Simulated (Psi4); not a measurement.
# C2H3Al (AlH2(CCH)): CCSD(T)/def2-TZVP

What is the energy change on altering one bond length of C2H3Al (AlH2(CCH)) at CCSD(T)/def2-TZVP? 

The calculation is run with Psi4 1.11.

## (1) The molecule

C2H3Al has 6 atoms, charge 0, and is taken as a singlet. SMILES: `[H][Al]([H])[C]#C`. Geometry: a GFN2-xTB relaxation, a rough one for these elements and not checked as a minimum.

Bond lengths: Al1–C4 1.944 Å, C4–C5 1.214 Å, Al1–H2 1.550 Å, Al1–H3 1.551 Å, C5–H6 1.056 Å. Angles: Al1–C4–C5 179.8°, H2–Al1–C4 122.5°, H3–Al1–C4 122.6°, C4–C5–H6 179.9°, H2–Al1–H3 114.9°.

## (2) The energy at CCSD(T)/def2-TZVP

File c2h3al.inp:

```
memory 1.6 GB

molecule mol {
  0 1
  Al     1.20318862     2.08637103     0.01562804
  H      4.12837128     2.20791821     0.10431288
  H     -0.14040665     4.68958215    -0.04801794
  C     -0.63725344    -1.09199714    -0.01324698
  C     -1.78114246    -3.08010241    -0.02388614
  H     -2.77277625    -4.81179073    -0.03478986
  units au
  symmetry c1
}

set basis def2-TZVP
set puream true
set e_convergence 1e-09
set d_convergence 1e-08
set scf_type pk
set num_frozen_docc 7

e_tot, wfn = energy("ccsd(t)", return_wfn=True)
print_variables()
```

Run with:

```
$ psi4 -i c2h3al.inp -o c2h3al.out -n 1
```

c2h3al.out:

```text
[...]
  Running in c1 symmetry.
[...]
  Nuclear repulsion =   68.903994332783839
[...]
  Multiplicity = 1
[...]
  Nalpha       = 14
  Nbeta        = 14
[...]
    Number of basis functions: 117
[...]
   @RHF iter   1:  -319.30711977060400   -1.19039e+00   2.99077e-03 DIIS/ADIIS
[...]
   @RHF iter  11:  -319.37114919580603   -2.92744e-11   4.37223e-09 DIIS
[...]
    Orbital Energies [Eh]
    ---------------------
    Doubly Occupied:
       1A    -58.482043     2A    -11.239921     3A    -11.214685
       4A     -4.898303     5A     -3.213862     6A     -3.211398
       7A     -3.211225     8A     -1.016296     9A     -0.740943
      10A     -0.611666    11A     -0.497075    12A     -0.442020
      13A     -0.402873    14A     -0.395915
[...]
  @RHF Final Energy:  -319.37114919580603
   => Energetics <=
    Nuclear Repulsion Energy =             68.9039943327838387
    One-Electron Energy =                -577.3938360285300178
    Two-Electron Energy =                 189.1186924999401811
    Total Energy =                       -319.3711491958059696
[...]
 Multipole Moments:
 ------------------------------------------------------------------------------------
     Multipole            Electronic (a.u.)      Nuclear  (a.u.)        Total (a.u.)
 ------------------------------------------------------------------------------------
 L = 1.  Multiply by 2.5417464519 to convert [e a0] to [Debye]
 Dipole X            :         -0.0616118           -0.0738648           -0.1354766
 Dipole Y            :         -0.0936200           -0.1430968           -0.2367168
 Dipole Z            :         -0.0038535            0.0030403           -0.0008132
 Magnitude           :                                                    0.2727442
[...]
      * MP2 total energy                      = -319.741541534563339
[...]
      * CCSD total energy                     = -319.766538231387244
[...]
      * CCSD(T) total energy                  = -319.785728379802720
[...]
```

It took 33 s on 1 thread of Intel Xeon 6975P-C (Granite Rapids), shared host; peak memory 1.4 GiB.

## (3) The distorted shape, same level

File c2h3al.xyz:

```xyz
6
C2H3Al
Al     1.205518     0.001977     0.035215
H      2.753458     0.066297     0.082145
H     -0.074300     2.481620    -0.025410
C      0.231598    -1.679943     0.019935
C     -0.373722    -2.732003     0.014305
H     -0.898472    -3.648373     0.008535
```

File job.py:

```python
import psi4

psi4.set_memory(1600000000)
psi4.set_num_threads(1)
psi4.core.set_output_file('c2h3al.out', False)

with open('c2h3al.xyz') as f:
    atoms = ''.join(f.readlines()[2:])
molecule = psi4.geometry('0 1\n' + atoms + 'symmetry c1\nno_reorient\nno_com')

psi4.set_options({
    'basis': 'def2-TZVP',
    'puream': True,
    'e_convergence': 1e-09,
    'd_convergence': 1e-08,
    'scf_type': 'pk',
    'num_frozen_docc': 7,
})

energy_value, wavefunction = psi4.energy("ccsd(t)", return_wfn=True)
print(f'total energy {energy_value:.8f} hartree = {energy_value * 27.211386:.5f} eV')
```

Run with:

```
$ python job.py
```

c2h3al.out:

```text
[...]
  Running in c1 symmetry.
[...]
  Nuclear repulsion =   66.435397337414003
[...]
  Multiplicity = 1
[...]
  Nalpha       = 14
  Nbeta        = 14
[...]
    Number of basis functions: 117
[...]
   @RHF iter   1:  -319.18390259762583   -1.23442e+00   3.03228e-03 DIIS/ADIIS
[...]
   @RHF iter  12:  -319.25416006887792   -3.29692e-12   2.55156e-09 DIIS
[...]
    Orbital Energies [Eh]
    ---------------------
    Doubly Occupied:
       1A    -58.562219     2A    -11.263852     3A    -11.238172
       4A     -4.970247     5A     -3.286002     6A     -3.283219
       7A     -3.283123     8A     -1.037286     9A     -0.760716
      10A     -0.627472    11A     -0.509886    12A     -0.424197
      13A     -0.423497    14A     -0.318172
[...]
  @RHF Final Energy:  -319.25416006887792
   => Energetics <=
    Nuclear Repulsion Energy =             66.4353973374140025
    One-Electron Energy =                -571.4029951325993579
    Two-Electron Energy =                 185.7134377263074327
    Total Energy =                       -319.2541600688779226
[...]
 Multipole Moments:
 ------------------------------------------------------------------------------------
     Multipole            Electronic (a.u.)      Nuclear  (a.u.)        Total (a.u.)
 ------------------------------------------------------------------------------------
 L = 1.  Multiply by 2.5417464519 to convert [e a0] to [Debye]
 Dipole X            :        -30.9813750           31.3688414            0.3874664
 Dipole Y            :         50.6496112          -52.0552103           -1.4055991
 Dipole Z            :         -1.3511224            1.3766749            0.0255526
 Magnitude           :                                                    1.4582496
[...]
      * MP2 total energy                      = -319.630653225189576
[...]
      * CCSD total energy                     = -319.665772826108650
[...]
      * CCSD(T) total energy                  = -319.687481963946993
```

On the terminal:

```text
total energy -319.68748196 hartree = -8699.13947 eV
```

Run time: 35 s. Hardware: 1 thread of Intel Xeon 6975P-C (Granite Rapids), shared host; peak memory 1.4 GiB.

## (4) Summary of results

At CCSD(T)/def2-TZVP, 7 core orbitals frozen:

| quantity | value |
| --- | --- |
| first shape: total energy | -319.78573 Eh |
| first shape: HOMO energy (Hartree–Fock orbitals) | -10.77 eV |
| first shape: LUMO energy (Hartree–Fock orbitals) | 0.91 eV |
| first shape: HOMO–LUMO gap (Hartree–Fock orbitals) | 11.69 eV |
| first shape: correlation energy (7 core orbitals frozen) | -414.6 mEh |
| first shape: (T) correction | -19.19 mEh |
| first shape: T1 diagnostic | 0.013 |
| distorted shape: total energy | -319.68748 Eh |
| distorted shape: HOMO energy (Hartree–Fock orbitals) | -8.66 eV |
| distorted shape: LUMO energy (Hartree–Fock orbitals) | 0.35 eV |
| distorted shape: HOMO–LUMO gap (Hartree–Fock orbitals) | 9.01 eV |
| distorted shape: correlation energy (7 core orbitals frozen) | -433.3 mEh |
| distorted shape: (T) correction | -21.71 mEh |
| distorted shape: T1 diagnostic | 0.028 |
| energy change with the Al1–H3 bond stretched from 1.551 to 2.791 Å | 2.673 eV |

One bond (distorted shape) is far stretched, which a spin-restricted single reference describes badly; perturbation theory on it can break down and give far too much correlation. With the Al1–H3 bond stretched from 1.551 to 2.791 Å the energy rises by 2.67 eV (62 kcal/mol). The first shape isn't relaxed at this level, so the change isn't measured from a minimum. A restricted reference can't describe the breaking bond well at this length. The triples (first shape) make up 4.6 % of the correlation energy. The T1 diagnostic (distorted shape) of 0.028 is above the customary mark for such species, so a single reference may not serve. The triples (distorted shape) make up 5.0 % of the correlation energy.
